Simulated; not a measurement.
Input for the program: FCI/6-31G on C2, a point of a bond scan (R = 3.991 Å).

Input:
```yaml
crystal:
  periodic: [false, false, false]
  atoms:
    - {symbol: C, position_ang: [-0.00000000, -0.00000000, -0.62354277]}
    - {symbol: C, position_ang: [0.00000000, 0.00000000, 3.36713096]}
basis:
  gaussian:
    orbitals: 6-31G
magnetization: {spin_polarized: false}
correlation: {method: fci, electrons: outside_noble_gas}
```

The head of its log:

```
WARN dft: RAYON_NUM_THREADS=1 ignored (pool sized by the plan → 1); use --threads N
Functional definition: HF
integrals: 0.00 GiB planned
388 factors; integrals over basis functions are off by at most 2.3e-8 eV
mean field: 0.04 GiB planned
mean field evaluation 1: about -2038.7369 eV, gradient 3.4e0 eV
mean field evaluation 2: about -2038.7366 eV, gradient 3.4e0 eV
mean field evaluation 4: about -2038.7981 eV, gradient 2.3e-1 eV
mean field evaluation 8: about -2038.7984 eV, gradient 4.2e-3 eV
mean field evaluation 16: about -2043.1859 eV, gradient 1.2e1 eV
mean field evaluation 32: about -2038.7984 eV, gradient 1.4e-5 eV
mean field evaluation 64: about -2043.3874 eV, gradient 2.2e1 eV
mean field evaluation 96: about -2045.6896 eV, gradient 1.7e-3 eV
mean field evaluation 128: about -2045.6986 eV, gradient 4.0e-2 eV
mean field evaluation 160: about -2045.6824 eV, gradient 3.7e-1 eV
mean field evaluation 192: about -2045.6124 eV, gradient 1.4e-1 eV
mean field evaluation 224: about -2045.6975 eV, gradient 1.3e-1 eV
mean field evaluation 256: about -2045.7002 eV, gradient 6.2e-3 eV
mean field evaluation 288: about -2045.5896 eV, gradient 2.1e-1 eV
mean field evaluation 320: about -2038.0897 eV, gradient 2.9e-2 eV
mean field evaluation 352: about -2038.7984 eV, gradient 2.9e-6 eV
mean field -2045.70018428 eV, -75.1780951469 hartree, gradient 7.9e-9 eV, S^2 0.000000; 26 other end points of the search recorded, 0 dependent functions left out; unrestricted orbitals would lower it
mean field evaluation 384: about -2048.8691 eV, gradient 1.6e-2 eV
determinant -2045.63398052 eV, -75.1756622035 hartree, with singles and doubles -2049.08538928 eV, -75.3024991361 hartree
determinant -2045.58978852 eV, -75.1740381776 hartree, with singles and doubles -2049.07459257 eV, -75.3021023644 hartree
determinant -2045.63398052 eV, -75.1756622035 hartree, with singles and doubles -2049.09889979 eV, -75.3029956382 hartree
determinant -2045.58978852 eV, -75.1740381776 hartree, with singles and doubles -2049.06899772 eV, -75.3018967573 hartree
unrestricted determinant -2048.86908717 eV, -75.2945501801 hartree, S^2 1.9999
2 core orbitals not correlated
reference -2045.63398052 eV, -75.1756622035 hartree; 4, 4 occupied and 12, 12 virtual orbitals, 388 factors
```

Q: What total energy does the run end on?

A: -75.4313 hartree.
